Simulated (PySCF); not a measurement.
**H2CO (formaldehyde): levels of theory compared**

We compute a comparison of 3 runs (UMP2/STO-3G, CCSD(T)/STO-3G, FCI/STO-3G) of H2CO (formaldehyde). The job is set up through a Python script.

Program for the calculation: PySCF 2.14.0.

6 further runs of the same task are left out: 6 set aside as unsound or not needed.

## Step 1: The structure to begin with

The species is H2CO (4 atoms), meant as a singlet with charge 0. As SMILES, `C=O`. The C1–H4 distance was set to 1.330 Å, away from the relaxed value.

Bond lengths: C1–O2 1.195 Å, C1–H3 1.109 Å. Angles: O2–C1–H3 122.0°. A long bond or contact: C1–H4 1.330 Å.

## Step 2: A single-point energy at UMP2/STO-3G (run 1)

job.py

```python
from pyscf import gto, mp

mol = gto.M(
    atom='''
C      0.048180     0.411414    -0.004649
O      1.361162     1.444338     1.515825
H     -0.976051     1.473251    -1.492241
H     -0.272687    -2.082289    -0.014173
''',
    verbose=3,
    basis='sto-3g',
    charge=0,
    max_memory=1860,
    unit='bohr',
)

myscf = mol.UHF()
myscf.conv_tol = 1e-10
myscf.kernel()
if not myscf.converged:
    myscf = myscf.newton().run(myscf.mo_coeff, myscf.mo_occ)
for _ in range(3):
    mo, _, stable, _ = myscf.stability(return_status=True)
    if stable:
        break
    myscf.kernel(myscf.make_rdm1(mo, myscf.mo_occ))

pt = mp.MP2(myscf, frozen=2).run()
etot = pt.e_tot
print(f'total energy: {etot:.8f} hartree')
```

The run is started by

```
$ OMP_NUM_THREADS=1 python job.py
```

Standard output:

```text
converged SCF energy = -112.32375662644  <S^2> = 3.623768e-13  2S+1 = 1
<class 'pyscf.scf.uhf.UHF'> wavefunction is stable in the internal stability analysis
E(UMP2) = -112.447251026357  E_corr = -0.123494399917337
E(SCS-UMP2) = -112.452874396421  E_corr = -0.129117769981537
total energy: -112.44725103 hartree
```

Run time: 0.54 s. Hardware: 1 thread of Arm Neoverse V2, shared host; peak memory 0.12 GiB.

## Step 3: A single-point energy at CCSD(T)/STO-3G (run 2)

job.py

```python
from pyscf import gto, cc

mol = gto.Mole()
mol.atom = '''
C      0.048180     0.411414    -0.004649
O      1.361162     1.444338     1.515825
H     -0.976051     1.473251    -1.492241
H     -0.272687    -2.082289    -0.014173
'''
mol.basis = 'sto-3g'
mol.max_memory = 1860
mol.unit = 'bohr'
mol.verbose = 4
mol.build()

mf = mol.RHF()
mf.conv_tol = 1e-10
mf.kernel()
if not mf.converged:
    mf = mf.newton().run(mf.mo_coeff, mf.mo_occ)

mycc = cc.CCSD(mf, frozen=2)
mycc.kernel()
e_t = mycc.ccsd_t()
e_final = mycc.e_tot + e_t
print('Final energy', e_final)
```

The run is started by

```
$ OMP_NUM_THREADS=1 python job.py
```

Standard output:

```text
PySCF version 2.14.0

[... 56 lines left out ...]
converged SCF energy = -112.32375662644
[... 12 lines left out ...]
Init t2, MP2 energy = -112.44725101503  E_corr(MP2) -0.123494388590649
[... 12 lines left out ...]
CCSD converged
[... 2 lines left out ...]
Final energy -112.4775883975859
```

Run time: 0.6 s. Hardware: 1 thread of Arm Neoverse V2, shared host; peak memory 0.12 GiB.

## Step 4: The energy at FCI/STO-3G (run 3)

start.xyz

```xyz
4

C      0.025496     0.217711    -0.002460
O      0.720296     0.764311     0.802140
H     -0.516504     0.779611    -0.789660
H     -0.144300    -1.101900    -0.007500
```

job.py

```python
from pyscf import gto, scf, mcscf
from pyscf import fci

system = gto.M(
    atom='start.xyz',
    basis='sto-3g',
    verbose=4,
    charge=0,
    max_memory=1860,
)

mf = scf.RHF(system)
mf.conv_tol = 1e-10
mf.kernel()
if not mf.converged:
    mf = mf.newton().run(mf.mo_coeff, mf.mo_occ)

cas = mcscf.CASCI(mf, mf.mo_coeff.shape[-1] - 2, (system.nelec[0] - 2, system.nelec[1] - 2))  # full CI above the frozen core
cas.fcisolver = fci.direct_spin0.FCI(system)  # even spin states alone
cas.kernel()
print('<S^2> = %.4f' % cas.fcisolver.spin_square(cas.ci, cas.ncas, cas.nelecas)[0])
etot = cas.e_tot
print('E(%s) = %.9f' % ('FCI', etot))
```

The run is started by

```
$ OMP_NUM_THREADS=1 python job.py
```

Standard output:

```text
PySCF version 2.14.0

[... 56 lines left out ...]
converged SCF energy = -112.323756559179
[... 1 line left out ...]
******** <class 'pyscf.mcscf.casci.CASCI'> ********
CAS (6e+6e, 10o), ncore = 2, nvir = 0
natorb = False
canonicalization = True
sorting_mo_energy = False
******** <class 'pyscf.fci.direct_spin0.FCISolver'> ********
max. cycles = 100
conv_tol = 1e-10
davidson only = False
linear dependence = 1e-14
level shift = 0.001
max iter space = 12
nroots = 1
pspace_size = 400
spin = None
Density matrix diagonal elements [1.99200487 1.9791392  1.97693678 1.97725433 1.90046779 1.96566485
 0.10325525 0.05484119 0.02851789 0.02191786]
CASCI converged
CASCI E = -112.478454238015  E(CI) = -39.4321135309162  S^2 = 0.0000000
<S^2> = 0.0000
E(FCI) = -112.478454238
```

Run time: 0.86 s. Hardware: 1 thread of Arm Neoverse V2, shared host; peak memory 0.12 GiB.

## Step 5: The series

```
run           level  follow instability  energy (Eh)  dipole moment (D) of the reference  HOMO energy (eV)  LUMO energy (eV)  wall time
  1     UMP2/STO-3G                 yes  -112.447251                                1.50             -9.17              7.94     0.54 s
  2  CCSD(T)/STO-3G                   –  -112.477588                                1.50             -9.17              7.94      0.6 s
  3      FCI/STO-3G                   –  -112.478454                                1.50             -9.17              7.94     0.86 s
```

## Step 6: Outcome

```
                                          quantity          value
                               run 3: total energy  -112.47845 Eh
       run 3: dipole moment (Hartree–Fock density)         1.50 D
        run 3: HOMO energy (Hartree–Fock orbitals)       -9.17 eV
        run 3: LUMO energy (Hartree–Fock orbitals)        7.94 eV
      run 3: HOMO–LUMO gap (Hartree–Fock orbitals)       17.12 eV
run 3: correlation energy (2 core orbitals frozen)     -154.7 mEh
```

**Reading.** Against full CI in this basis: UMP2 +31.2 mEh; CCSD(T) +0.9 mEh. In runs 1, 2, 3 the basis is minimal, so the values are rough. All runs together took 2 s, the longest 0.86 s.
